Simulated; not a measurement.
Mulliken charges of CH2ClNO (`N=C(O)Cl`) from ωB97M-V/def2-TZVPP (PBE0-D4/def2-TZVP geometry).

```
atom   x (Å)   y (Å)   z (Å)  charge (e)
  N1   0.254   1.006  -0.300      -0.262
  C2  -0.130  -0.153  -0.030       0.187
  O3   0.546  -0.991   0.750      -0.231
 Cl4  -1.586  -0.916  -0.589      -0.044
  H5  -0.383   1.506  -0.907       0.135
  H6   1.341  -0.515   1.030       0.215
```

Q: By hand: the dipole of these point charges (1 e Å = 4.8032 D).

A: Σ q r = (0.089, 0.070, 0.025) e Å, of length 0.116 e Å = 0.56 D.

Q: How does the dipole of the full density compare? (An estimate is asked.)

A: the program gave: (0.053, 0.062, 0.006) e Å, 0.39 D; the point charges give 1.44 times that, at 14° from its direction.

Point charges leave out the atoms' own dipoles, such as those of lone pairs, and Mulliken's split depends on the basis, so the two needn't agree.

Wall times of runs on this molecule (6 atoms): PBE0-D4/def2-TZVPP single point, 2 s; PBE0-D4/def2-TZVP vibrational analysis, 58 s. They ran on 2 threads of Arm Neoverse V1. The hosts were shared, so the times are rough. The program was a development build.
